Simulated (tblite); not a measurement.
Compound: C₃H₄NO (doublet state).
Z-matrix (Å and degrees, GFN2-xTB geometry), rows numbered from 1:
```
N 
C   1  1.2186
C   2  1.5013  1  126.60
C   3  1.4713  2  119.05  1   130.98
O   3  1.3888  2  118.05  1  -161.68
H   2  1.1002  1  122.10  3   179.33
H   3  1.0858  2  114.22  1   -19.17
H   4  1.0836  3  119.13  5   104.24
H   4  1.0845  3  119.33  5  -103.89
```

Method: GFN2-xTB as coded in tblite; computed harmonic values from a numerical Hessian at the method's own geometry, unscaled. Against measured fundamentals such values can be off by several per cent, at times by over 20. One conformer, not necessarily the lowest. Open shells enter through the occupations alone, without spin polarisation, and single modes of such species can be off by tens of per cent.

Harmonic wavenumbers (cm⁻¹): 100.7, 311.9, 329.6, 453.7, 786.2, 828.0, 974.7, 1003.1, 1009.9, 1044.7, 1088.7, 1110.1, 1139.3, 1239.0, 1372.3, 1472.8, 1822.1, 2786.3, 3015.2, 3036.7, 3048.5.

A = 18948, B = 3417, C = 3264 MHz; mass 70.029 u (most abundant isotopes); point group C1, symmetry number 1; spin multiplicity 2.

Question: Zero-point energy?

Answer: ½Σν̃ = 13987 cm⁻¹ = 39.99 kcal/mol.

Question: What is S at 273.15 K and 1 bar for an ideal gas of classical rigid rotors and harmonic oscillators?

Answer: Translation 38.25, rotation 24.57, vibration 6.99, spin (R ln 2) 1.38: S = 71.2 cal/(mol K).

Question: And Cp and H(273.15 K) − H(0)?

Answer: Cp = 17.33 cal/(mol K), of which vibrations give 9.38 (their classical limit is 21 R = 41.7); H(273.15 K) − H(0) = 3.29 kcal/mol without the zero-point energy, 1.12 from vibrations.

Question: Which modes carry the vibrational entropy at 273.15 K?

Answer: 100.7 cm⁻¹: 3.27; 311.9 cm⁻¹: 1.21; 329.6 cm⁻¹: 1.12; 453.7 cm⁻¹: 0.67; 786.2 cm⁻¹: 0.16; 828.0 cm⁻¹: 0.14 cal/(mol K); the other 15 give 0.41 together.

Question: What must be added to the electronic energy to get the Gibbs energy at 273.15 K and 1 bar?

Answer: ZPE + [H(273.15 K) − H(0)] − T·S = 39.99 + 3.29 − 19.44 = 23.84 kcal/mol.

Hindered rotation and anharmonicity are outside this model. Other conformers, if any are populated, would add a mixing term that is left out. The structure is chiral; the term R ln 2 for an equal mix with its mirror image is left out.

Time: 0.12 s wall. Hardware: one thread of an Arm Neoverse V1, shared host with 32 logical CPUs at a one-minute load of 18. This covers the Hessian and the dipole derivatives.
